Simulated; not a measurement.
in.yaml

```yaml
crystal:
  periodic: [false, false, false]
  atoms:
    - {symbol: Sb, position_ang: [0.000000, 0.000000, 0.000000]}
    - {symbol: H, position_ang: [0.000000, 0.000000, 6.374000]}
basis:
  gaussian: {orbitals: def2-mTZVP}
total_charge: 1
magnetization: {spin_polarized: false, initial_magnetization: 3}
correlation: {active_space: {window: {electrons: 9, orbitals: 2}}}
```

```sh
$ dft run in.yaml --threads 1 --pin off --events-out ev --progress --plain --max-ram 2393MiB
```

One thing in this input was set wrong on purpose, beside settings that are merely unusual. What is the gravest fault, and what does the program do?

Impossible active window. How the run ends: stopped by an error.
```
449 factors; integrals over basis functions are off by at most 2.0e-4 eV
mean field evaluation 1: about -6510.8080 eV, gradient 1.0e1 eV
mean field evaluation 2: about -6510.8114 eV, gradient 1.0e1 eV
mean field evaluation 4: about -6515.8521 eV, gradient 4.2e0 eV
mean field evaluation 8: about -6515.9653 eV, gradient 9.4e-1 eV
mean field evaluation 16: about -6515.9689 eV, gradient 1.8e-6 eV
mean field evaluation 32: about -6515.9687 eV, gradient 1.6e-1 eV
mean field evaluation 64: about -6515.9689 eV, gradient 2.7e-2 eV
mean field evaluation 96: about -6515.9687 eV, gradient 1.6e-1 eV
mean field -6515.96891436 eV, -239.4574409203 hartree, gradient 1.8e-6 eV, S^2 3.750000; 6 other end points of the search recorded, 0 dependent functions left out
reference -6515.96891436 eV, -239.4574409203 hartree; 13, 10 occupied and 26, 29 virtual orbitals, 449 factors
Error: 9 electrons in 2 orbitals form no window around the highest filled level of the reference
```

Time and hardware: the run behind this (2 atoms in its input) lasted 0.84 s of wall time on one thread of Arm Neoverse V2. The host was shared, so the time is rough. The program was a development build.
